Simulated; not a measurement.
Spectroscopic constants of CF, multiplicity 2 (the spin of the measured ground state).

D_e counts from the fitted minimum to each atom's lowest state at the same level, without counterpoise.

Cores are frozen in the correlated methods.

Run with an electronic-structure code (Gaussian basis) for Hartree–Fock, density functionals and correlated methods.

PBE/def2-TZVPP gives 145.21 kcal/mol for the bond energy D_e.

### Question
How do the other levels lie against it? Give each less PBE: r2SCAN/def2-TZVPP, PBE0/def2-TZVPP, wB97M-V/def2-TZVPP, B2PLYP/def2-TZVPP, CCSD(T)/def2-QZVPP.

### Answer
r2SCAN/def2-TZVPP -10.61; PBE0/def2-TZVPP -10.58; wB97M-V/def2-TZVPP -10.42; B2PLYP/def2-TZVPP -12.66; CCSD(T)/def2-QZVPP -14.94 kcal/mol. 0 of 5 lie above PBE; the widest gap is to CCSD(T)/def2-QZVPP.

The program is a first-principles code.
